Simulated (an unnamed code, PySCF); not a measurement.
# Smallest direct gap on the k points sampled of diamond at several levels of theory

No measured value is used here.

```csv
level (code),value (eV)
LDA (unnamed code),5.54
BLYP (unnamed code),5.73
PBE (unnamed code),5.60
RPBE (unnamed code),5.60
r²SCAN (unnamed code),5.88
dielectric-dependent PBE hybrid (unnamed code),7.03
r²SCAN0 (unnamed code),…
r²SCANh (unnamed code),…
Hartree–Fock (unnamed code),14.76
evGW@PBE (PySCF),7.80 ± 0.08
G0W0@Hartree–Fock (PySCF),…
G0W0@PBE0 (PySCF),…
```

Problem. Complete the blanks.

Solution. 
- r²SCAN0 (unnamed code), value (eV): 7.83
- r²SCANh (unnamed code), value (eV): 6.65
- G0W0@Hartree–Fock (PySCF), value (eV): 9.34 ± 0.07
- G0W0@PBE0 (PySCF), value (eV): 7.94 ± 0.06

At these levels the smallest gap is indirect and lower: LDA 4.10, BLYP 4.44, PBE 4.14, RPBE 4.14, r²SCAN 4.35, dielectric-dependent PBE hybrid 5.43, r²SCAN0 6.13, r²SCANh 5.05, Hartree–Fock 12.56, evGW@PBE 5.85, G0W0@Hartree–Fock 7.17, G0W0@PBE0 5.98 eV. Computed values are for a static lattice.  The dielectric-dependent PBE hybrid took an exact-exchange fraction of 0.171 (1/ε∞ as computed). A ± on a computed value is a rough bar: the spread of its extrapolation, a floor set from checks against published values, or a statistical error. Values are at the measured cell. Cutoffs and k meshes differ between the levels. The unnamed code's density-functional and Hartree–Fock values are scalar-relativistic unless marked +SOC, with PAW data made under PBE.
